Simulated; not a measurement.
Zinc-blende AlP was calculated with r²SCAN (plane waves, PAW).

The same calculation (at the measured cell, 20.380 Å³/atom) with different numerical settings:

| run | k mesh | electronic dielectric constant ε∞ | static dielectric constant | TO(Γ) frequency (cm⁻¹) | rough time |
|---|---|---|---|---|---|
| 1 | 4×4×4 | 6.522 | 8.650 | 445.0 | 20 core-s |
| 2 | 6×6×6 | 7.088 | 9.220 | 444.2 | 30 core-s |
| 3 | 8×8×8 | 7.254 | 9.387 | 444.1 | 40 core-s |
| 4 | 12×12×12 | 7.312 | 9.444 | 444.1 | 100 core-s |
| 5 | 16×16×16 | 7.316 | 9.448 | 444.1 | 4 core-min |
| 6 | 20×20×20 | 7.316 | 9.449 | 444.1 | 8 core-min |

In the column static dielectric constant the first row differs from the last by -0.799 and the next to last by -0.001.

The last row is no converged limit: other settings stay fixed.

Note: the run warned that the k mesh is coarse for the response to a field.
